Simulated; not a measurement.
A calculation on chalcopyrite CdSnP2 returned lattice constant a 6.046 Å, lattice parameter c 11.829 Å, equilibrium volume per atom 27.02 Å³/atom, bulk modulus 51.5 GPa, cohesive energy 2.48 eV/atom, band gap 0.23 eV.

Which level of theory produced these numbers?
A) r²SCAN
B) RPBE
C) r²SCAN-D4
D) PBEsol-D3(BJ)

B, RPBE

The others give: r²SCAN-D4 5.911 Å, 11.557 Å, 25.24 Å³/atom, 67.0 GPa, 3.08 eV/atom, 0.84 eV; PBEsol-D3(BJ) 5.830 Å, 11.447 Å, 24.32 Å³/atom, 70.4 GPa, 3.54 eV/atom, 0.49 eV; r²SCAN 5.933 Å, 11.600 Å, 25.52 Å³/atom, 64.9 GPa, 2.95 eV/atom, 0.78 eV.

Unless a cell is named, each level is at its own relaxed cell (PBEsol-D3(BJ) 24.32, r²SCAN 25.52, r²SCAN-D4 25.24, RPBE 27.02 Å³/atom).

Levels without +SOC have no spin–orbit coupling; where heavier elements are present it shifts gaps, mostly down, and can invert bands. Density-functional gaps are differences of (generalised) Kohn–Sham levels.

Caveats: the relaxation could not lower the start's symmetry, so the cell can be a saddle point above a distorted one (r²SCAN-D4, PBEsol-D3(BJ), r²SCAN, RPBE). The program's density-functional and Hartree–Fock values are scalar-relativistic unless marked +SOC, with PAW data made under PBE.
